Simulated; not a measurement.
Input (CCSD(T)/STO-3G):

Input:
```yaml
crystal:
  periodic: [false, false, false]
  atoms:
    - {symbol: C, position_ang: [1.12919533, -0.39406295, -0.00164990]}
    - {symbol: C, position_ang: [-0.14143027, 0.51242111, -0.00266185]}
    - {symbol: O, position_ang: [-1.28208088, -0.15550863, 0.00560815]}
    - {symbol: H, position_ang: [0.02137937, 1.21875287, 0.88106336]}
    - {symbol: H, position_ang: [0.01494044, 1.20774330, -0.89622607]}
    - {symbol: H, position_ang: [2.06517780, 0.18990598, -0.00865831]}
    - {symbol: H, position_ang: [1.11748454, -1.03576096, 0.88706791]}
    - {symbol: H, position_ang: [1.11107452, -1.04672109, -0.88224163]}
basis:
  gaussian:
    orbitals: STO-3G
total_charge: -1
magnetization: {spin_polarized: false}
correlation: {method: ccsd_t, electrons: outside_noble_gas}
```

End of the output:

```
WARN dft: RAYON_NUM_THREADS=4 ignored (pool sized by the plan → 4); use --threads N
Functional definition: HF
integrals: 0.00 GiB planned
283 factors; integrals over basis functions are off by at most 3.2e-5 eV
mean field: 0.05 GiB planned
mean field evaluation 1: about -4113.1998 eV, gradient 3.2e1 eV
mean field evaluation 2: about -4113.3840 eV, gradient 3.2e1 eV
mean field evaluation 4: about -4116.8210 eV, gradient 2.4e0 eV
mean field evaluation 8: about -4116.8518 eV, gradient 4.6e-2 eV
mean field evaluation 16: about -4116.6467 eV, gradient 4.6e-1 eV
mean field -4116.85180473 eV, -151.2915133214 hartree, gradient 1.1e-6 eV, S^2 0.000000; 0 other end points of the search recorded, 0 dependent functions left out
3 core orbitals not correlated
reference -4116.85180473 eV, -151.2915133214 hartree; 10, 10 occupied and 7, 7 virtual orbitals, 283 factors
second order -3.65798656 eV of doubles, -0.00000000 eV of singles
coupled cluster: 0.05 GiB planned
cycle   1  -4.32783925 eV  change   -6.7e-1 eV  update   8.5e-2
cycle   2  -4.66185191 eV  change   -3.3e-1 eV  update   2.8e-2
cycle   3  -4.76306992 eV  change   -1.0e-1 eV  update   1.5e-2
cycle   4  -4.76459198 eV  change   -1.5e-3 eV  update   3.4e-3
cycle   5  -4.76328105 eV  change    1.3e-3 eV  update   1.0e-3
cycle   6  -4.76289461 eV  change    3.9e-4 eV  update   3.6e-4
cycle   7  -4.76274430 eV  change    1.5e-4 eV  update   1.0e-4
cycle   8  -4.76266813 eV  change    7.6e-5 eV  update   3.8e-5
cycle   9  -4.76267125 eV  change   -3.1e-6 eV  update   8.9e-6
perturbative correction -0.10482361 eV, -0.0038521966 hartree
Total energy: -4121.71929959 eV, -151.4703904582 hartree
```
